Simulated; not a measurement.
# Mg2− (sextet): inputs that go wrong

1 input is run for Mg2− (sextet) as typed; the log has to tell whether the result can be used and what must change.

The runs use an electronic-structure code, Gaussian basis; the settings change from run to run.

18 further runs of the same task are left out: 9 that didn't finish, 9 set aside as unsound or not needed. Runs told in other sessions of the task aren't counted.

### 1 The system

The geometry is a PBE0/def2-TZVPD stationary point (not a proven minimum) of the parent state, kept for this charge and spin.

2 atoms, charge -1, spin multiplicity 6.

Atoms are counted from 1 here; the program's logs count them from 0.

Bond lengths: Mg1–Mg2 2.707 Å.

### 2 Attempt 1

in.yaml

```yaml
crystal:
  periodic: [false, false, false]
  atoms:
    - {symbol: Mg, position_ang: [0.000000, 0.000000, 0.000000]}
    - {symbol: Mg, position_ang: [0.000000, 0.000000, 2.706600]}
basis:
  gaussian: {orbitals: x2c-TZVPPall, fitting: {mean_field: def2-universal-jkfit}}
total_charge: -1
magnetization: {spin_polarized: false, initial_magnetization: 5}
correlation: {method: sc_nevpt2, electrons: outside_noble_gas}
accuracy: high
```

Command:

```
$ dft run in.yaml --threads 1 --pin off --events-out ev --progress --plain --max-ram 2393MiB
```

The log of the run:

```text
Error: this correlation method needs an active space: name one as the reference
```

Wall time 0.03 s (1 thread of AMD EPYC 9B45, shared host).

What is wrong: The run was refused. This method needs an active space and has none. To mend it, add an active_space block.

### 3 Summary

```
attempt                     level    ended                                           cause    time
      1  'sc_nevpt2'/x2c-TZVPPall  refused  this method needs an active space and has none  0.03 s
```

1 refused.
